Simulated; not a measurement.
Born–Oppenheimer molecular dynamics of CH2O2 (5 atoms, charge 0, multiplicity 1). It starts from a relaxed structure.

All numbers below come from RKS B3LYP-D4/cc-pVDZ.

* ensemble: NVE (velocity Verlet)
* time step: 0.5 fs
* steps asked: 400
* starting velocities drawn for: 300 K
* seed: 129397

Frames 2.5 fs apart, positions in Å, forces in eV/Å.

Velocities at 90.0 fs (Å/ps):

```
O 1.12 0.08 2.84
C -4.77 -2.37 -3.75
O 2.51 0.65 -0.28
H 1.46 -6.67 -0.64
H -2.32 23.29 4.63
```

```xyz
5
Properties=species:S:1:pos:R:3:forces:R:3 time_fs=90.0 energy_less_start_eV=0.044 T=186
O -0.379 -0.428 1.207 0.17 -0.47 0.06
C -0.209 -0.393 0.018 -0.16 1.48 0.04
O 0.461 0.615 -0.613 -0.07 -0.91 -0.28
H -0.661 -1.049 -0.740 0.04 -0.36 -0.14
H 0.881 1.145 0.080 0.02 0.26 0.32
5
Properties=species:S:1:pos:R:3:forces:R:3 time_fs=92.5 energy_less_start_eV=0.059 T=150
O -0.376 -0.429 1.213 0.10 -0.47 -1.01
C -0.221 -0.395 0.010 0.26 1.62 1.09
O 0.467 0.615 -0.614 0.14 -0.32 0.49
H -0.656 -1.075 -0.745 0.11 -0.10 -0.01
H 0.868 1.200 0.090 -0.60 -0.73 -0.55
5
Properties=species:S:1:pos:R:3:forces:R:3 time_fs=95.0 energy_less_start_eV=0.051 T=170
O -0.372 -0.431 1.216 -0.03 -0.34 -1.42
C -0.232 -0.389 0.006 0.47 1.10 1.19
O 0.473 0.614 -0.613 -0.44 -0.78 -0.09
H -0.644 -1.107 -0.751 0.23 0.34 0.30
H 0.824 1.218 0.075 -0.24 -0.32 0.02
5
Properties=species:S:1:pos:R:3:forces:R:3 time_fs=97.5 energy_less_start_eV=0.044 T=187
O -0.369 -0.435 1.214 -0.20 -0.13 -1.00
C -0.240 -0.378 0.009 0.76 0.53 0.75
O 0.478 0.610 -0.612 -0.95 -1.33 -0.82
H -0.620 -1.119 -0.741 0.10 0.39 0.24
H 0.767 1.220 0.064 0.28 0.54 0.84
5
Properties=species:S:1:pos:R:3:forces:R:3 time_fs=100.0 energy_less_start_eV=0.030 T=224
O -0.366 -0.439 1.208 -0.37 0.08 0.06
C -0.245 -0.363 0.015 1.06 0.14 0.06
O 0.480 0.601 -0.614 -0.52 0.04 0.33
H -0.590 -1.111 -0.719 -0.21 0.01 -0.19
H 0.723 1.244 0.091 0.04 -0.27 -0.26
5
Properties=species:S:1:pos:R:3:forces:R:3 time_fs=102.5 energy_less_start_eV=0.068 T=125
O -0.365 -0.443 1.203 -0.47 0.25 1.11
C -0.244 -0.348 0.022 0.99 -0.54 -0.83
O 0.480 0.593 -0.615 -0.25 1.03 0.89
H -0.572 -1.101 -0.706 -0.37 -0.17 -0.37
H 0.682 1.255 0.106 0.09 -0.57 -0.80
5
Properties=species:S:1:pos:R:3:forces:R:3 time_fs=105.0 energy_less_start_eV=0.085 T=82
O -0.366 -0.446 1.201 -0.43 0.39 1.36
C -0.239 -0.337 0.024 0.42 -1.62 -1.31
O 0.479 0.587 -0.614 -0.28 0.60 -0.16
H -0.575 -1.098 -0.713 -0.24 0.12 -0.06
H 0.649 1.240 0.082 0.53 0.51 0.17
5
Properties=species:S:1:pos:R:3:forces:R:3 time_fs=107.5 energy_less_start_eV=0.084 T=85
O -0.368 -0.447 1.204 -0.27 0.46 0.65
C -0.231 -0.333 0.021 -0.18 -2.11 -0.60
O 0.476 0.585 -0.612 -0.05 0.74 -0.59
H -0.592 -1.090 -0.724 -0.07 0.27 0.15
H 0.646 1.250 0.063 0.56 0.65 0.40
5
Properties=species:S:1:pos:R:3:forces:R:3 time_fs=110.0 energy_less_start_eV=0.061 T=143
O -0.371 -0.447 1.210 -0.08 0.39 -0.36
C -0.224 -0.339 0.014 -0.41 -1.52 0.78
O 0.474 0.585 -0.613 0.42 1.78 0.14
H -0.614 -1.067 -0.729 -0.04 0.00 -0.02
H 0.674 1.290 0.063 0.10 -0.65 -0.53
5
Properties=species:S:1:pos:R:3:forces:R:3 time_fs=112.5 energy_less_start_eV=0.043 T=191
O -0.374 -0.445 1.214 0.08 0.19 -0.97
C -0.219 -0.352 0.011 -0.35 -0.43 1.53
O 0.473 0.592 -0.613 0.32 1.13 -0.16
H -0.639 -1.044 -0.734 -0.04 -0.28 -0.18
H 0.710 1.299 0.037 -0.02 -0.62 -0.21
5
Properties=species:S:1:pos:R:3:forces:R:3 time_fs=115.0 energy_less_start_eV=0.044 T=187
O -0.377 -0.443 1.215 0.15 -0.05 -0.85
C -0.216 -0.368 0.016 -0.30 0.44 0.93
O 0.473 0.602 -0.614 -0.34 -0.71 -1.08
H -0.664 -1.036 -0.749 0.17 -0.16 0.07
H 0.747 1.277 0.003 0.31 0.48 0.93
5
Properties=species:S:1:pos:R:3:forces:R:3 time_fs=117.5 energy_less_start_eV=0.047 T=180
O -0.380 -0.441 1.213 0.12 -0.26 -0.12
C -0.214 -0.382 0.025 -0.18 1.08 -0.32
O 0.472 0.610 -0.619 -0.26 -0.62 -0.25
H -0.680 -1.037 -0.759 0.37 0.01 0.35
H 0.799 1.273 0.015 -0.06 -0.21 0.34
```

Of the whole run (200 fs, mean temperature of the second half 149 K): The conserved energy stayed within 0.12 meV per atom of its start (net change 0.065 meV per atom), so the integration is sound. The temperature averaged 0.50 of the 300 K drawn at the start: a run that starts near a minimum puts about half its kinetic energy into the potential. A run of 0.2 ps of so small a system gives no equilibrium averages.

Time of the run: 7.8 min on 1 thread of Arm Neoverse N1 (shared host), peak memory 0.088 GiB.
